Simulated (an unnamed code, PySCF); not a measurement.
Gas-phase reaction in SMILES: C1CS1 + 2 C (CH4) + S (H2S) → CC (C2H6) + 2 CS (CH4S)
Structures are relaxed separately at B3LYP-D3(BJ)/def2-TZVP in the unnamed code.

Quantity: bond separation energy (enthalpy at 298 K, with B3LYP-D3(BJ) rigid-rotor harmonic-oscillator terms from PySCF), in kcal/mol. Cores are frozen in the correlated levels unless marked. Spin-orbit coupling is left out. No relativistic terms. Basis-set limits of correlation are two-point, X^-3; Hartree-Fock from the larger set. The bracket is a focal-point correction in the basis named.

From measured enthalpies of formation at 298 K: -10.1 kcal/mol (C1CS1 19.6, G2/97 table; C (CH4) -17.8, ATcT 1.112; CC (C2H6) -20.0, ATcT 1.112; CS (CH4S) -5.5, G2/97 table; S (H2S) -4.9, G2/97 table). It holds spin-orbit effects, which the calculations lack, and core correlation, which the frozen-core levels lack. This is an older compilation, not checked against later work.

```tsv
level	program	bond separation energy (kcal/mol)	error against measurement
HF/6-31G	unnamed code	-14.7	-4.6
HF/aug-cc-pV(D+d)Z	unnamed code	-11.7	-1.6
HF/cc-pwCVTZ	unnamed code	-11.2	-1.1
RI-HF/aug-cc-pV(T+d)Z	unnamed code	-11.2	-1.1
BP86/def2-TZVPD	PySCF	-7.6	2.5
TPSS/def2-TZVPD	PySCF	-6.3	3.8
M06-L-D4/def2-TZVPD	PySCF + dftd4	-4.1	6.0
PBE0-D4/def2-TZVPD	unnamed code + dftd4	-10.8	-0.7
BHLYP-D3(BJ)/def2-TZVPD	unnamed code + dftd3	-12.7	-2.6
M06-2X/def2-TZVPD	PySCF	-8.5	1.6
HSE06-D4/def2-TZVPD	unnamed code + dftd4	-10.8	-0.7
CAM-B3LYP-D4/def2-TZVPD	unnamed code + dftd4	-11.4	-1.3
MP2/6-31G*	unnamed code	-7.8	2.3
MP2/cc-pV(D+d)Z	unnamed code	-8.1	2.0
MP2/cc-pV(T+d)Z	unnamed code	-7.3	2.8
SCS-MP2/cc-pwCVTZ	unnamed code	-8.0	2.1
CCSD/aug-cc-pV(D+d)Z	unnamed code	-10.7	-0.6
CCSD(T)/6-31G	unnamed code	-11.5	-1.4
CCSD(T)/aug-cc-pV(D+d)Z	unnamed code	-9.9	0.2
CCSD(T)/cc-pVTZ	unnamed code	-8.8	1.3
RI-MP2/CBS(cc-pV(T+d)Z,cc-pV(Q+d)Z)+[CCSD(T)-MP2]/cc-pV(T+d)Z	unnamed code	-9.4	0.7
```
